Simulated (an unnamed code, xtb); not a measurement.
Stretching the C1–O2 bond in CH2O (SMILES C=O) (multiplicity 1 held, fragments rigid). Energies count from the point at 1.199 Å.
Geometry at that point (charge 0, multiplicity 1):
```xyz
4

C     -0.5167     0.0983     0.0005
O      0.6610    -0.1258    -0.0006
H     -1.2694    -0.7141     0.0007
H     -0.9186     1.1303     0.0013
```

R- and RO- levels are restricted; in cc, def2 and unpolarised 6-31G sets they are followed outwards from rest. Unrestricted levels (U-) break spin symmetry where that is lower. Active spaces are followed from a long bond inwards. Curves can end on different states.

Frozen-core correlation.

The values were computed with the unnamed code with Gaussian orbitals; xtb for the GFN methods. Each number belongs to the level named beside it. The GFN methods have no spin term and hold the electronic entropy of 300 K.

| level | energy at R = 3.836 Å (kcal/mol) |
|---|---|
| GFN2-xTB | 263.44 |
| U-HF/cc-pVDZ | 101.83 |
| R-SCS-MP2/cc-pVDZ | 252.33 |
| U-SCS-MP2/cc-pVDZ | ? |
| U-CCSD/cc-pVDZ | 165.21 |
| U-CCSD(T)/cc-pVDZ | 169.75 |
| FIC-NEVPT4(SD) on CASSCF(4,4)/cc-pVDZ | 168.42 |
| FIC-MRCISD on CASSCF(4,4)/cc-pVDZ | 167.78 |
| FIC-MRCISD+Q on CASSCF(4,4)/cc-pVDZ | 169.19 |

Q: Fill in the missing entries.

A: 
- U-SCS-MP2/cc-pVDZ, energy at R = 3.836 Å (kcal/mol): 175.46

Doubts at one or more of the structures used: a spin-contaminated determinant (U-HF/cc-pVDZ, U-SCS-MP2/cc-pVDZ, U-CCSD/cc-pVDZ, U-CCSD(T)/cc-pVDZ); a restricted determinant that unrestricted orbitals would lower (R-SCS-MP2/cc-pVDZ).
